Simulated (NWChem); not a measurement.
# acetone (C₃H₆O); SMILES CC(C)=O

All runs: NWChem. Each level has its own optimisation; frequencies are unscaled.

For level LDA (Slater exchange, VWN5)/def2-SVP:

- dipole (D): 2.81

### Question
How do the values read with level PBE/def2-SVP instead?

### Answer
| Property | Result |
|---|---|
| dipole (D) | 2.71 |
